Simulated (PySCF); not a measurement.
Which proton of allyl fluoride is most acidic?

Molecule: allyl fluoride, `C=CCF` (C3H5F). Non-hydrogen atoms are numbered in `[CH2:1]=[CH:2][CH2:3][F:4]`.

Level of theory: ωB97X-D3(BJ)/ma-def2-TZVP single points in PySCF, grid level 2; every species was optimised with PBE0-D3(BJ)/ma-def2-SVP. Zero-point and thermal terms (298.15 K, 1 bar) come from unscaled PBE0-D3(BJ)/ma-def2-SVP harmonic frequencies, with soft modes damped to free rotors in the entropy.

```tsv
site	product	ΔH(acid) / kcal/mol	ΔG(acid) / kcal/mol	gas share	above best in acetone / kcal/mol	above best in 1,4-dioxane / kcal/mol
C3 (allylic carbon)	C=C[CH-]F	388.7	380.6	> 99.9 %	0.00	0.00
C1 (alkene carbon)	[CH-]=CCF	407.6	399.3	< 0.1 %	11.17	15.65
```

ΔH and ΔG refer to AH → A⁻ + H⁺ in the gas phase. Shares are Boltzmann weights among the listed products; an error of 10 kJ/mol changes a ratio about 56-fold. Sites whose products fell apart, merged with another or lost in a GFN2-xTB screen aren't listed. Values in solvent are IEF-PCM free energies relative to the most favourable product.

Of the listed sites C3 (allylic carbon) is favoured in the gas phase, 18.7 kcal/mol ahead of C1 in free energy.

In acetone the product from C3 is solvated 53.7 kcal/mol more strongly than the parent (electrostatics only).

In 1,4-dioxane the product from C3 is solvated 30.3 kcal/mol more strongly than the parent (electrostatics only).

Vertical detachment energies of the anions: `C=C[CH-]F` 0.60 eV, `[CH-]=CCF` 1.47 eV.

Measured values (NIST Chemistry WebBook, evaluated or the median of agreeing entries): deprotonation enthalpy (ΔH) 1628 kJ/mol (computed 1626, difference -2); gas-phase acidity (ΔG) 1598 kJ/mol (computed 1592, difference -6). These are compared with the most favourable site that keeps the skeleton.

Caveats: one E/Z form of each vinyl-type anion was tried, and another may lie lower; C2 is not listed: the run failed or kept an imaginary mode, or the ion rearranged or equalled another.

Hardware: 1 thread of Arm Neoverse V2, shared with other jobs. Command: `OMP_NUM_THREADS=1 python redox_run.py task.json out`. Structures, frequencies and single points: 5.7 min.
